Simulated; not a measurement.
Stretching the H1–H2 bond in H2 (multiplicity 1 held). Energies count from the point at 0.744 Å.


```json
[
 {"level": "U-HF/cc-pVDZ", "energy at R = 2.976 Å (eV)": "3.538", "minus FCI/cc-pVDZ": "-0.921", "cost": "-"},
 {"level": "R-MP2/cc-pVDZ", "energy at R = 2.976 Å (eV)": "6.244", "minus FCI/cc-pVDZ": "1.785", "cost": "-"},
 {"level": "U-MP2/cc-pVDZ", "energy at R = 2.976 Å (eV)": "4.255", "minus FCI/cc-pVDZ": "-0.204", "cost": "-"},
 {"level": "R-SCS-MP2/cc-pVDZ", "energy at R = 2.976 Å (eV)": "5.856", "minus FCI/cc-pVDZ": "1.397", "cost": "-"},
 {"level": "R-CCSD/cc-pVDZ", "energy at R = 2.976 Å (eV)": "4.459", "minus FCI/cc-pVDZ": "0.000", "cost": "-"},
 {"level": "U-CCSD/cc-pVDZ", "energy at R = 2.976 Å (eV)": "4.459", "minus FCI/cc-pVDZ": "0.000", "cost": "-"},
 {"level": "R-CCSD(T)/cc-pVDZ", "energy at R = 2.976 Å (eV)": "4.459", "minus FCI/cc-pVDZ": "0.000", "cost": "×1"},
 {"level": "R-CCSDT/cc-pVDZ", "energy at R = 2.976 Å (eV)": "4.459", "minus FCI/cc-pVDZ": "0.000", "cost": "-"},
 {"level": "R-CCSDT(Q)/cc-pVDZ", "energy at R = 2.976 Å (eV)": "4.459", "minus FCI/cc-pVDZ": "0.000", "cost": "×1"},
 {"level": "CASSCF(2,2)/cc-pVDZ", "energy at R = 2.976 Å (eV)": "4.012", "minus FCI/cc-pVDZ": "-0.447", "cost": "-"},
 {"level": "FIC-NEVPT4(SD) on CASSCF(2,2)/cc-pVDZ", "energy at R = 2.976 Å (eV)": "4.436", "minus FCI/cc-pVDZ": "-0.022", "cost": "-"},
 {"level": "FIC-MRCISD on CASSCF(2,2)/cc-pVDZ", "energy at R = 2.976 Å (eV)": "4.457", "minus FCI/cc-pVDZ": "-0.002", "cost": "-"},
 {"level": "FIC-MRCISD+Q on CASSCF(2,2)/cc-pVDZ", "energy at R = 2.976 Å (eV)": "4.459", "minus FCI/cc-pVDZ": "0.001", "cost": "-"},
 {"level": "FCI/cc-pVDZ", "energy at R = 2.976 Å (eV)": "4.459", "minus FCI/cc-pVDZ": "0.000", "cost": "-"}
]
```

 Full CI is exact for the correlated electrons in its own basis alone.

The rows run from 3.538 (U-HF/cc-pVDZ) to 6.244 eV (R-MP2/cc-pVDZ). In cc-pVDZ the value moves R-MP2 6.244, R-CCSD 4.459, R-CCSD(T) 4.459, a shift of -1.785 from R-MP2 to R-CCSD(T).

Restricted levels (R-, RO-) in cc, def2 and unpolarised 6-31G sets keep to the state of the molecule at rest. U- levels take the lowest unrestricted solution at each point, which mixes spins at long bonds. Active spaces are followed from rest. Full CI gives the lowest state of the spin. With two correlated electrons CCSD equals full CI. Levels need not reach the same state.

Doubts at one or more of the structures used: a spin-contaminated determinant (U-HF/cc-pVDZ, U-MP2/cc-pVDZ, U-CCSD/cc-pVDZ); a restricted determinant that unrestricted orbitals would lower (R-MP2/cc-pVDZ, R-SCS-MP2/cc-pVDZ, R-CCSD/cc-pVDZ, R-CCSD(T)/cc-pVDZ, R-CCSDT/cc-pVDZ, R-CCSDT(Q)/cc-pVDZ); other coupled-cluster roots lie near (R-CCSD/cc-pVDZ, U-CCSD/cc-pVDZ, R-CCSD(T)/cc-pVDZ, R-CCSDT/cc-pVDZ, R-CCSDT(Q)/cc-pVDZ); T1 above 0.05 (R-CCSD/cc-pVDZ, U-CCSD/cc-pVDZ, R-CCSD(T)/cc-pVDZ, R-CCSDT/cc-pVDZ, R-CCSDT(Q)/cc-pVDZ).

Codes used: unnamed code (Gaussian basis) for Hartree–Fock, density functionals and correlated methods. Each number belongs to the level named beside it.

Costs are rough ratios of core time to R-CCSD(T)/cc-pVDZ (about 0.5 s over the structures, on one shared machine); a dash marks a level with no comparable run of its own.

The program is a first-principles code.
